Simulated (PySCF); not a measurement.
Stepwise substitution at one centre (C NH2-H). Gas-phase values, no solvent. One relaxed conformer stands for each flexible species; it need not be the lowest. Strings in code marks are SMILES.

The HOMO from two functionals at the same geometries (r2SCAN-D4/def2-TZVP), both in PySCF: PBE-D3(BJ)/def2-TZVP and r2SCAN-D4/def2-TZVP. 

| species | PBE-D3(BJ)/def2-TZVP (eV) |
|---|---|
| 2 of 4 NH2 replaced by H (`NCN`) | -5.27 |
| 3 of 4 NH2 replaced by H (`CN`) | -5.30 |
| 4 of 4 NH2 replaced by H (`C`) | -9.44 |

Q: What does r2SCAN-D4/def2-TZVP give for each?

A: 
- 2 of 4 NH2 replaced by H (`NCN`): -5.58
- 3 of 4 NH2 replaced by H (`CN`): -5.62
- 4 of 4 NH2 replaced by H (`C`): -9.81
Over these rows, drawn at random from the members with no instability flagged (it was tested for open shells, ions and some series alone), PBE minus r2SCAN-D4: mean +0.33 eV, from +0.31 eV to +0.37 eV.
